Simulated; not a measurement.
A nudged elastic band was laid between two geometries of H5NSi (7 atoms, charge 0, multiplicity 1).

The calculation used RKS PBE-D4/def2-SVP.

- movable images: 7
- climbing image: yes
- spring: 5.0 eV/Å²
- optimiser: quadratic models (default)
- start path: through a guess of the saddle point
- force threshold: 0.05 eV/Å
- iteration limit: 60
- end points: relaxed

Initial state:

```xyz
7
Properties=species:S:1:pos:R:3
Si 0.166 0.067 0.107
H 0.149 0.060 1.623
H 1.609 0.121 -0.315
N -0.669 1.374 -0.699
H -1.688 1.414 -0.607
H -0.283 2.317 -0.597
H -0.461 -1.224 -0.344
```

Final state:

```xyz
7
Properties=species:S:1:pos:R:3
Si 0.188 0.174 -1.058
H 1.202 -0.426 1.842
H 1.607 -0.190 1.227
N -0.905 1.504 -0.850
H -1.836 1.478 -0.423
H -0.658 2.452 -1.150
H -0.775 -0.863 -0.420
```

**Question.** What changes between the two ends?

**Answer.** Bonds broken: Si1–H2, Si1–H3. Bonds formed: H2–H3. H5NSi becomes H2 + H3NSi.

**Question.** What energy profile does the band end with?

**Answer.** The forces met the threshold. The highest image is number 4 of 0 to 8, 2.36 eV above the first end and 0.74 eV above the last; the last end lies 1.62 eV above the first. A vibrational analysis at the climbing image gives one clearly imaginary mode, 1104i cm⁻¹: a first-order saddle point. The orbitals stay closed-shell, which can raise the energy where a bond breaks towards radicals; this wasn't checked here.

| image | path coordinate (Å) | energy (eV) | Si1–H2 (Å) | Si1–H3 (Å) | H2–H3 (Å) |
| --- | --- | --- | --- | --- | --- |
| 0 | 0.00 | 0.00 | 1.52 | 1.50 | 2.43 |
| 1 | 0.54 | 0.02 | 1.51 | 1.50 | 2.44 |
| 2 | 1.09 | 0.14 | 1.49 | 1.50 | 2.27 |
| 3 | 1.63 | 1.22 | 1.51 | 1.48 | 1.72 |
| 4 | 2.18 | 2.36 | 1.72 | 1.55 | 1.18 |
| 5 | 2.65 | 1.85 | 2.05 | 1.88 | 0.83 |
| 6 | 3.11 | 1.67 | 2.45 | 2.29 | 0.78 |
| 7 | 3.58 | 1.62 | 2.83 | 2.58 | 0.77 |
| 8 | 4.05 | 1.62 | 3.13 | 2.71 | 0.77 |

**Question.** What is the geometry of the highest image?

**Answer.** 
```xyz
7
Properties=species:S:1:pos:R:3
Si 0.325 0.086 -0.499
H 0.355 -0.135 1.206
H 1.362 0.129 0.653
N -0.771 1.424 -0.640
H -1.582 1.592 -0.044
H -0.473 2.264 -1.135
H -0.392 -1.230 -0.371
```

**Question.** What are the harmonic wavenumbers there?

**Answer.** 1104i, 226, 350, 587, 631, 753, 847, 895, 1035, 1436, 1488, 2017, 2156, 3515, 3616 cm⁻¹.

Time of the run: 110 s on 1 thread of Arm Neoverse V1, with other jobs on the host, peak memory 0.1 GiB.
